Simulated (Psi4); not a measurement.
**SCS-DLPNO-MP2/aug-cc-pCVDZ (density fitting, density fitting for correlation, pno convergence loose) run of BNH3Cl (SMILES NBCl)**

What is the energy change on altering one bond length of BNH3Cl at SCS-DLPNO-MP2/aug-cc-pCVDZ (density fitting, density fitting for correlation, pno convergence loose)? 

The results are computed with Psi4 1.11.

1 further run of the same task is left out (set aside as unsound or not needed).

**1. Starting point**

BNH3Cl has 6 atoms, charge 0, and is taken as a singlet. As SMILES, `NBCl`. The coordinates come from a PBE0-D4/def2-TZVP relaxation.

Bond lengths: N1–B2 1.383 Å, B2–Cl3 1.768 Å, N1–H4 1.005 Å, N1–H5 1.006 Å, B2–H6 1.191 Å. Angles: N1–B2–Cl3 119.7°, N1–B2–H6 121.5°, Cl3–B2–H6 118.8°, B2–N1–H4 122.2°, B2–N1–H5 123.2°, H4–N1–H5 114.7°.

**2. A single-point energy at SCS-DLPNO-MP2/aug-cc-pCVDZ (density fitting, density fitting for correlation, pno convergence loose)**

job.py

```python
import psi4

psi4.set_memory('1600 MB')
psi4.set_num_threads(1)
psi4.core.set_output_file('output.dat', False)

geom = psi4.geometry("""
0 1
N     -0.395600    -0.007800    -0.658000
B      0.369600    -0.158900     0.483700
Cl     0.529900     1.189300     1.616000
H     -0.511800    -0.749300    -1.326600
H     -0.878600     0.844500    -0.888200
H      0.928800    -1.181900     0.727100
symmetry c1
""")

options = {'freeze_core': True, 'pno_convergence': 'loose', 'scf_type': 'df'}
psi4.set_options(options)

E, wfn = psi4.energy("scs-dlpno-mp2/aug-cc-pCVDZ", molecule=geom, return_wfn=True)
print(f'total energy {E:.8f} hartree = {E * 27.211386:.5f} eV')
```

On the command line:

```bash
$ python job.py
```

output.dat:

```text
[...]
  Running in c1 symmetry.
[...]
  Nuclear repulsion =   85.398153537645072
[...]
  Multiplicity = 1
[...]
  Nalpha       = 16
  Nbeta        = 16
[...]
    Number of basis functions: 117
[...]
   @DF-RHF iter   1:  -540.38898376351551   -5.89780e-01   4.09001e-03 DIIS/ADIIS
[...]
    Orbital Energies [Eh]
    ---------------------
    Doubly Occupied:
       1A   -104.818548     2A    -15.579085     3A    -10.545711
       4A     -8.012736     5A     -8.010747     6A     -8.010551
       7A     -7.656558     8A     -1.189123     9A     -1.090583
      10A     -0.731030    11A     -0.704504    12A     -0.594750
      13A     -0.515815    14A     -0.495275    15A     -0.441441
      16A     -0.430623
[...]
  @DF-RHF Final Energy:  -540.49056834097723
   => Energetics <=
    Nuclear Repulsion Energy =             85.3981535376450722
    One-Electron Energy =                -914.1232790848106333
    Two-Electron Energy =                 288.2345572061883558
    Total Energy =                       -540.4905683409772337
[...]
 Multipole Moments:
 ------------------------------------------------------------------------------------
     Multipole            Electronic (a.u.)      Nuclear  (a.u.)        Total (a.u.)
 ------------------------------------------------------------------------------------
 L = 1.  Multiply by 2.5417464519 to convert [e a0] to [Debye]
 Dipole X            :          1.1015988           -1.5168329           -0.4152341
 Dipole Y            :          2.1681629           -2.5325794           -0.3644165
 Dipole Z            :          3.1880417           -4.0964306           -0.9083889
 Magnitude           :                                                    1.0631976
[...]
  @LMP2 iter   5:  -0.420175759670 -1.205e-08  2.366e-07
[...]
```

On the terminal:

```text
total energy -540.90333927 hartree = -14718.72955 eV
```

Run time: 8.7 s. Hardware: 1 thread of AMD EPYC 7R43 (Zen 3), shared host; peak memory 0.29 GiB.

**3. The distorted shape, same level**

bclh3n.json

```json
{
 "schema_name": "qcschema_input",
 "schema_version": 1,
 "molecule": {
  "schema_name": "qcschema_molecule",
  "schema_version": 2,
  "symbols": ["N", "B", "Cl", "H", "H", "H"],
  "geometry": [-0.60294925, -0.04329929, -1.02765196, 0.69844278, -0.30027748, 0.91406053, 1.00136587, 2.24745128, 3.05379742, -0.82253542, -1.44453122, -2.29112285, -1.51568696, 1.56731428, -1.46266692, 1.75517762, -2.23346731, 1.37401987],
  "molecular_charge": 0,
  "molecular_multiplicity": 1,
  "fix_symmetry": "c1"
 },
 "driver": "energy",
 "model": {
  "method": "scs-dlpno-mp2",
  "basis": "aug-cc-pCVDZ"
 },
 "keywords": {
  "freeze_core": true,
  "pno_convergence": "loose",
  "scf_type": "df"
 }
}
```

On the command line:

```bash
$ psi4 --qcschema bclh3n.json -n 1 --memory 1600MB
```

stdout:

```text
[...]
  Running in c1 symmetry.
[...]
  Nuclear repulsion =   88.379131535083658
[...]
  Multiplicity = 1
[...]
  Nalpha       = 16
  Nbeta        = 16
[...]
    Number of basis functions: 117
[...]
   @DF-RHF iter   1:  -540.35380717312819   -3.74266e-01   4.41051e-03 DIIS/ADIIS
[...]
    Orbital Energies [Eh]
    ---------------------
    Doubly Occupied:
       1A   -104.808281     2A    -15.578261     3A    -10.535800
       4A     -8.002823     5A     -8.000829     6A     -8.000695
       7A     -7.627704     8A     -1.227789     9A     -1.082296
      10A     -0.756170    11A     -0.728900    12A     -0.593698
      13A     -0.515657    14A     -0.500135    15A     -0.435141
      16A     -0.434783
[...]
  @DF-RHF Final Energy:  -540.46906513410363
   => Energetics <=
    Nuclear Repulsion Energy =             88.3791315350836584
    One-Electron Energy =                -920.0384685280921531
    Two-Electron Energy =                 291.1902718589049073
    Total Energy =                       -540.4690651341036300
[...]
 Multipole Moments:
 ------------------------------------------------------------------------------------
     Multipole            Electronic (a.u.)      Nuclear  (a.u.)        Total (a.u.)
 ------------------------------------------------------------------------------------
 L = 1.  Multiply by 2.5417464519 to convert [e a0] to [Debye]
 Dipole X            :          0.8632587           -1.3918593           -0.5286006
 Dipole Y            :          2.1596776           -2.5572580           -0.3975804
 Dipole Z            :          2.7964810           -3.9099655           -1.1134845
 Magnitude           :                                                    1.2951203
[...]
  @LMP2 iter   5:  -0.417466161978 -1.132e-08  2.171e-07
[...]
```

The result, in JSON:

```text
{
 "driver": "energy",
 "model": {
  "method": "scs-dlpno-mp2",
  "basis": "aug-cc-pCVDZ"
 },
 "success": true,
 "return_result": -540.8787508969954,
 "properties": {
  "calcinfo_nbasis": 117,
  "calcinfo_nmo": 117,
  "calcinfo_nalpha": 16,
  "calcinfo_nbeta": 16,
  "calcinfo_natom": 6,
  "nuclear_repulsion_energy": 88.37913153508366,
  "return_energy": -540.8787508969954,
  "scf_one_electron_energy": -920.0384685280922,
  "scf_two_electron_energy": 291.1902718589049,
  "scf_dipole_moment": [-0.5286006023075462, -0.39758042354328493, -1.1134845135543783],
  "scf_total_energy": -540.4690651341036,
  "scf_iterations": 11,
  "mp2_same_spin_correlation_energy": -0.10577630497517483,
  "mp2_opposite_spin_correlation_energy": -0.3120224954722142,
  "mp2_singles_energy": 0.0,
  "mp2_doubles_energy": -0.4177594314291876,
  "mp2_correlation_energy": -0.4177594314291876,
  "mp2_total_energy": -540.8868245655328
 }
}
```

It took 7.5 s on 1 thread of AMD EPYC 7R43 (Zen 3), shared host; peak memory 0.29 GiB.

**4. Results**

At SCS-DLPNO-MP2/aug-cc-pCVDZ (density fitting, density fitting for correlation, pno convergence loose), 7 core orbitals frozen:

| quantity | value |
| --- | --- |
| first shape: total energy | -540.90334 Eh |
| first shape: HOMO energy (Hartree–Fock orbitals) | -11.72 eV |
| first shape: LUMO energy (Hartree–Fock orbitals) | 0.90 eV |
| first shape: HOMO–LUMO gap (Hartree–Fock orbitals) | 12.61 eV |
| first shape: correlation energy (7 core orbitals frozen) | -412.8 mEh |
| distorted shape: total energy | -540.87875 Eh |
| distorted shape: HOMO energy (Hartree–Fock orbitals) | -11.83 eV |
| distorted shape: LUMO energy (Hartree–Fock orbitals) | 0.83 eV |
| distorted shape: HOMO–LUMO gap (Hartree–Fock orbitals) | 12.66 eV |
| distorted shape: correlation energy (7 core orbitals frozen) | -409.7 mEh |
| energy change with the N1–B2 bond shortened from 1.383 to 1.244 Å | 0.669 eV |

In words: With the N1–B2 bond shortened from 1.383 to 1.244 Å the energy rises by 0.67 eV (15.4 kcal/mol). The first shape isn't relaxed at this level, so the change isn't measured from a minimum.
